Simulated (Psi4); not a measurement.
**C4H8O (ethyl vinyl ether) at TPSSh/cc-pVDZ**

What is the vertical singlet–triplet gap of C4H8O (ethyl vinyl ether) at TPSSh/cc-pVDZ? 

The results are computed with Psi4 1.11.

## Step 1: Starting point

C4H8O has 13 atoms, charge 0, and is taken as a singlet. SMILES: `C=COCC`. The coordinates come from a PBE0-D4/def2-TZVP relaxation.

Bond lengths: C1–C2 1.330 Å, C2–O3 1.343 Å, O3–C4 1.415 Å, C4–C5 1.506 Å, C1–H6 1.081 Å, C1–H7 1.081 Å, C2–H8 1.085 Å, C4–H9 1.098 Å, C4–H10 1.097 Å, C5–H11 1.091 Å, C5–H12 1.092 Å, C5–H13 1.092 Å. Some angles: C1–C2–O3 128.2°, C2–O3–C4 116.8°, O3–C4–C5 108.2°, C1–C2–H8 121.6°, O3–C2–H8 110.2°, C2–C1–H6 118.6°, C2–C1–H7 123.6°, O3–C4–H9 109.3°, O3–C4–H10 109.3°, C5–C4–H9 111.2°.

## Step 2: A single-point energy at TPSSh/cc-pVDZ

The input, job.inp:

```
memory 1.6 GB

molecule {
  0 1
  C     -1.483900    -0.016700     1.648800
  C     -0.811000    -1.000500     1.057900
  O      0.079700    -0.912700     0.056400
  C      0.349000     0.382600    -0.445700
  C      1.365300     0.257100    -1.549500
  H     -2.168100    -0.264800     2.447900
  H     -1.385600     1.024600     1.375300
  H     -0.934800    -2.035500     1.359300
  H     -0.583600     0.829500    -0.813200
  H      0.723000     1.016100     0.368600
  H      2.290500    -0.184700    -1.175100
  H      0.984800    -0.372200    -2.356100
  H      1.595100     1.242500    -1.959900
  symmetry c1
}

set puream true
set e_convergence 1e-09
set d_convergence 1e-08
set scf_type pk
set dft_radial_points 99
set dft_spherical_points 590

result, w = energy('tpssh/cc-pVDZ', return_wfn=True)
oeprop(w, 'MULLIKEN_CHARGES', 'DIPOLE', 'WIBERG_LOWDIN_INDICES', title='TPSSH')
```

The run is started by

```sh
$ psi4 -i job.inp -o job.out -n 1
```

job.out:

```text
Psi4 1.11 release

   => Loading Basis Set <=

    Name: CC-PVDZ
    Role: ORBITAL
    Keyword: BASIS

         ---------------------------------------------------------
                                   SCF
                              RKS Reference
                        1 Threads,   1525 MiB Core
         ---------------------------------------------------------

  ==> Geometry <==

    Molecular point group: c1
    Full point group: C1

    Geometry (in Angstrom), charge = 0, multiplicity = 1:

       Center              X                  Y                   Z               Mass
    ------------   -----------------  -----------------  -----------------  -----------------
         C           -1.412193029196     0.231202446757     1.528326522875    12.000000000000
         C           -0.739293029196    -0.752597553243     0.937426522875    12.000000000000
         O            0.151406970804    -0.664797553243    -0.064073477125    15.994914619570
[... 9 lines of this table left out ...]
         H            1.666806970804     1.490402446757    -2.080373477125     1.007825032230

  Running in c1 symmetry.

  Rotational constants: A =      0.55334  B =      0.09483  C =      0.08349 [cm^-1]
  Rotational constants: A =  16588.69087  B =   2842.78783  C =   2502.88576 [MHz]
  Nuclear repulsion =  177.646947595350582

[... 75 lines left out ...]
    Weights Tolerance      =       1.00E-15
[... 50 lines left out ...]
   @RKS iter   1:  -232.07042573226602   -2.40421e-01   7.64634e-03 ADIIS/DIIS
[... 2 lines left out ...]
   @RKS iter   4:  -232.45661030258393   -3.01363e-03   7.18021e-04 ADIIS/DIIS
[... 2 lines left out ...]
   @RKS iter   7:  -232.45981610698925   -1.11792e-05   1.09524e-05 DIIS
[... 2 lines left out ...]
   @RKS iter  10:  -232.45981675607015   -1.37800e-09   9.52306e-08 DIIS
[... 2 lines left out ...]
  Energy and wave function converged.
[... 37 lines left out ...]
    Nuclear Repulsion Energy =            177.6469475953505821
[... 2 lines left out ...]
    DFT Exchange-Correlation Energy =     -30.1617644733929922
[... 2 lines left out ...]
    Total Energy =                       -232.4598167561253206
[... 16 lines left out ...]
 Dipole Z            :          1.4243448           -1.6099315           -0.1855868
[... 19 lines left out ...]
 Dipole Z            :          1.4243448           -1.6099315           -0.1855868
[... 19 lines left out ...]
    1     0.00000000000000     1.98454386915616     0.16440075070482     0.03062603471079     0.00260442302068
    2     1.98454386915616     0.00000000000000     1.44158571331724     0.09776217084117     0.01329381146664
    3     0.16440075070482     1.44158571331724     0.00000000000000     1.18249231133836     0.05741406118768
[... 9 lines of this table left out ...]
   13     0.00034191878455     0.00209828307711     0.01186728552524     0.06154538020096     0.95221216888095

                 6                   7                   8                   9                  10

    1     0.95533895110707     0.96022865488869     0.08671885957810     0.01326693956332     0.01332870506727
    2     0.10256480032085     0.08824429989746     0.94206124933488     0.01189143172454     0.01191875996213
    3     0.01529376913640     0.00908873516539     0.04097769949059     0.04048781055166     0.04049092252416
[... 9 lines of this table left out ...]
   13     0.00007929128957     0.00013565045149     0.00044217667937     0.00291256273247     0.00290741523590

                11                  12                  13

    1     0.00057541110458     0.00057728213348     0.00034191878455
    2     0.00093450962958     0.00093605513263     0.00209828307711
    3     0.00687649750506     0.00688797554802     0.01186728552524
[... 9 lines of this table left out ...]
   13     0.03875488621561     0.03874955286702     0.00000000000000

  Atomic Valences:

 #  #
 Irrep: 1
      1:    4.212551799819530
      2:    4.697834953860387
      3:    3.017863531994634
      4:    4.516956737014127
      5:    4.173473964697290
      6:    1.120131900342970
      7:    1.133491873664707
      8:    1.107219290818283
      9:    1.121613034306011
     10:    1.121727015687613
     11:    1.115555171641690
     12:    1.115545105418905
     13:    1.112046571940228

    Psi4 run time: 0:02:03.84
```

Wall time 2.1 min (1 thread of Intel Xeon Platinum 8259CL at 2.50GHz (Skylake/Cascade Lake), shared host); peak memory 0.6 GiB.

## Step 3: The triplet, same level

The input, job.py:

```python
import psi4

psi4.set_memory(1600000000)
psi4.set_num_threads(1)
psi4.set_output_file('output.dat', False)

mol = psi4.geometry("""
0 3
C
C 1 1.330346
O 2 1.343152 1 128.18995
C 3 1.415072 2 116.78252 1 0.02732
C 4 1.505653 3 108.19673 2 179.90733
H 1 1.080853 2 118.60864 3 -179.94848
H 1 1.081097 6 117.75461 2 -179.95902
H 2 1.085078 1 121.62061 6 0.01821
H 4 1.097506 3 109.25845 2 -58.85921
H 4 1.097398 9 107.63803 3 -118.54653
H 5 1.091493 4 110.75815 10 59.82906
H 5 1.091514 11 108.39731 4 -121.70839
H 5 1.091902 11 108.41018 12 -117.49065
symmetry c1
no_reorient
no_com
""")

options = {'reference': 'uks', 'puream': True, 'e_convergence': 1e-09, 'd_convergence': 1e-08, 'scf_type': 'pk', 'dft_radial_points': 99, 'dft_spherical_points': 590, 'maxiter': 200}
psi4.set_options(options)

e_tot, wfn = psi4.energy("tpssh/cc-pVDZ", molecule=mol, return_wfn=True)
print('E =', round(e_tot, 9))
```

The run is started by

```sh
$ python job.py
```

output.dat, shortened:

```text
[...]
  Running in c1 symmetry.
[...]
  Nuclear repulsion =  177.646940036799492
[...]
   @UKS iter   1:  -231.87020144640161   -4.01967e-02   7.78253e-03 ADIIS/DIIS
[...]
   @UKS iter  16:  -232.29563423064582   -1.02318e-12   4.03220e-09 DIIS
[...]
   @S^2 Expected:                2.000000000E+00
[...]
  @UKS Final Energy:  -232.29563423064582
   => Energetics <=
    Nuclear Repulsion Energy =            177.6469400367994922
    One-Electron Energy =                -665.1713005430598287
    Two-Electron Energy =                 285.4430451410937621
    DFT Exchange-Correlation Energy =     -30.2143188654792105
    Empirical Dispersion Energy =           0.0000000000000000
    VV10 Nonlocal Energy =                  0.0000000000000000
    Total Energy =                       -232.2956342306457884
[...]
 Multipole Moments:
 ------------------------------------------------------------------------------------
     Multipole            Electronic (a.u.)      Nuclear  (a.u.)        Total (a.u.)
 ------------------------------------------------------------------------------------
 L = 1.  Multiply by 2.5417464519 to convert [e a0] to [Debye]
 Dipole X            :         -0.0042525            0.0051172            0.0008646
 Dipole Y            :          2.9017642           -3.4394103           -0.5376460
 Dipole Z            :          0.7804924           -1.0082717           -0.2277793
 Magnitude           :                                                    0.5839070
[...]
```

The script printed:

```text
E = -232.295634231
```

Wall time 4 min (1 thread of Intel Xeon Platinum 8259CL at 2.50GHz (Skylake/Cascade Lake), shared host); peak memory 0.6 GiB.

## Step 4: What came out

At TPSSh/cc-pVDZ:

| quantity | value |
| --- | --- |
| singlet: total energy | -232.45982 Eh |
| singlet: dipole moment | 0.95 D |
| singlet: HOMO energy | -5.74 eV |
| singlet: LUMO energy | 0.87 eV |
| singlet: HOMO–LUMO gap | 6.61 eV |
| triplet: total energy | -232.29563 Eh |
| triplet: dipole moment | 1.48 D |
| triplet: HOMO energy (highest over α and β) | -1.29 eV |
| triplet: ⟨S²⟩ | 2.008 |
| vertical energy of the triplet above the singlet | 4.468 eV |

**Reading.** At this shape the triplet lies 4.47 eV (103 kcal/mol) above the singlet. Mulliken charges (singlet) run from -0.26 on O3 to +0.10 on C2.
